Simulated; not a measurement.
in.yaml

```yaml
crystal:
  periodic: [false, false, false]
  atoms:
    - {symbol: Ti, position_ang: [0.000000, 0.000000, 0.441460]}
    - {symbol: C, position_ang: [0.000000, 0.000000, -1.419602]}
    - {symbol: H, position_ang: [0.000000, -0.912483, -2.024398]}
    - {symbol: H, position_ang: [0.000000, 0.912483, -2.024398]}
basis:
  gaussian: {orbitals: def2-SVP}
total_charge: 1
magnetization: {spin_polarized: true, initial_magnetization: 1}
hamiltonian: {xc: {name: PBE0}}
output: {orbitals: {seedname: orbitals}}
```

```sh
$ dft run in.yaml --threads 1 --pin off --events-out ev --progress --plain --max-ram 2393MiB
```

The program prints:

```
602 factors; integrals over basis functions are off by at most 1.4e-3 eV
mean field evaluation 1: about -24136.8448 eV, gradient 6.8e1 eV
mean field evaluation 2: about -23754.0915 eV, gradient 2.0e2 eV
mean field evaluation 4: about -24161.4346 eV, gradient 1.8e1 eV
mean field evaluation 8: about -24163.1211 eV, gradient 5.1e-1 eV
mean field evaluation 16: about -24163.2569 eV, gradient 1.6e-1 eV
mean field evaluation 32: about -24163.3214 eV, gradient 6.1e-1 eV
mean field evaluation 64: about -24163.7054 eV, gradient 1.9e-1 eV
mean field evaluation 96: about -24163.2613 eV, gradient 3.2e0 eV
mean field -24163.75001411 eV, -888.0014342404 hartree, gradient 6.1e-6 eV, S^2 1.076660; 5 other end points of the search recorded, 0 dependent functions left out
reference -24163.75004782 eV, -888.0014354792 hartree; 15, 14 occupied and 40, 41 virtual orbitals, 602 factors
Total energy: -24163.75004782 eV, -888.0014354792 hartree
```

Ran on 1 thread of Arm Neoverse V1, shared host: 21 s wall, 0.14 GiB peak host memory.
